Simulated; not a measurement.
The input, for the program:

```yaml
crystal:
  periodic: [false, false, false]
  atoms:
    - {symbol: Ge, position_ang: [0.000000, 0.000000, 1.116883]}
    - {symbol: Ge, position_ang: [0.000000, 0.000000, -1.172282]}
    - {symbol: H, position_ang: [0.000000, 1.262069, 1.996235]}
    - {symbol: H, position_ang: [0.000000, -1.262069, 1.996235]}
basis:
  gaussian: {orbitals: 6-31G, point_charges: [{charge: -1.00, position_ang: [4.174, 0.591, -0.095]}]}
total_charge: 1
magnetization: {spin_polarized: false, initial_magnetization: 7}
correlation: {method: ccsdt_q_b, electrons: outside_noble_gas}
output: {forces: true}
```

```sh
$ dft run in.yaml --threads 1 --pin off --events-out ev --progress --plain --max-ram 2393MiB
```

**Question.** What does the program do with this input?

**Answer.** Converged. The settings were drawn as a stress test.
```
992 factors; integrals over basis functions are off by at most 7.5e-8 eV
mean field evaluation 1: about -112939.1617 eV, gradient 1.1e1 eV
mean field evaluation 2: about -112939.2741 eV, gradient 1.1e1 eV
mean field evaluation 4: about -112941.1391 eV, gradient 1.9e0 eV
mean field evaluation 8: about -112941.1753 eV, gradient 2.2e-1 eV
mean field evaluation 16: about -112939.1615 eV, gradient 1.1e1 eV
mean field evaluation 32: about -112941.1767 eV, gradient 1.2e-1 eV
mean field evaluation 64: about -112938.2660 eV, gradient 1.1e-3 eV
mean field evaluation 96: about -112938.2660 eV, gradient 1.6e-4 eV
mean field -112941.17751544 eV, -4150.5117194129 hartree, gradient 1.1e-6 eV, S^2 15.750000; 3 other end points of the search recorded, 0 dependent functions left out
determinant -112941.17751544 eV, -4150.5117194129 hartree, with singles and doubles -112942.72332615 eV, -4150.5685269084 hartree
determinant -112938.26599291 eV, -4150.4047229333 hartree, with singles and doubles -112940.10171466 eV, -4150.4721844632 hartree
28 core orbitals not correlated: weight in the atoms' cores, before any rotation towards them, 0.997 or more for the frozen orbitals, at most 0.002 for the correlated occupied ones
reference -112941.17751544 eV, -4150.5117194129 hartree; 8, 1 occupied and 26, 33 virtual orbitals, 992 factors
second order -0.98136801 eV of doubles, -0.04146546 eV of singles
cycle   1  -1.30313526 eV  change   -2.8e-1 eV  update   6.6e-2
cycle   2  -1.55155760 eV  change   -2.5e-1 eV  update   3.9e-2
cycle   3  -1.58215205 eV  change   -3.1e-2 eV  update   1.4e-2
cycle   4  -1.59579678 eV  change   -1.4e-2 eV  update   4.8e-3
cycle   5  -1.59662421 eV  change   -8.3e-4 eV  update   2.5e-3
cycle   6  -1.59568826 eV  change    9.4e-4 eV  update   1.2e-3
cycle   7  -1.59694738 eV  change   -1.3e-3 eV  update   4.5e-4
cycle   8  -1.59671351 eV  change    2.3e-4 eV  update   2.0e-4
cycle   9  -1.59655474 eV  change    1.6e-4 eV  update   7.9e-5
cycle  10  -1.59665932 eV  change   -1.0e-4 eV  update   2.8e-5
cycle  11  -1.59665684 eV  change    2.5e-6 eV  update   9.9e-6
cycle  12  -1.59665331 eV  change    3.5e-6 eV  update   4.0e-6
cycle  13  -1.59665249 eV  change    8.2e-7 eV  update   1.3e-6
cycle  14  -1.59665330 eV  change   -8.1e-7 eV  update   6.5e-7
perturbative correction -0.00091187 eV, -0.0000335108 hartree
the calculation of the forces begins
Total energy: -112942.77508062 eV, -4150.5704288501 hartree
Atom 0 at     0.000000     0.000000     1.116883 Å, force     0.518809     0.081473    -0.169649 eV/Å
Atom 1 at     0.000000     0.000000    -1.172282 Å, force     0.167777     0.030136    -6.928437 eV/Å
Atom 2 at     0.000000     1.262069     1.996235 Å, force     0.034882     5.230125     3.467100 eV/Å
Atom 3 at     0.000000    -1.262069     1.996235 Å, force    -0.010354    -5.254724     3.511367 eV/Å
Dipole moment:     0.171516     0.029658     0.764764 e Å
```

Time and hardware: the run behind this (4 atoms in its input) took 56 s on one thread of Arm Neoverse V2. The host was shared, so the time is rough. The program was a development build.
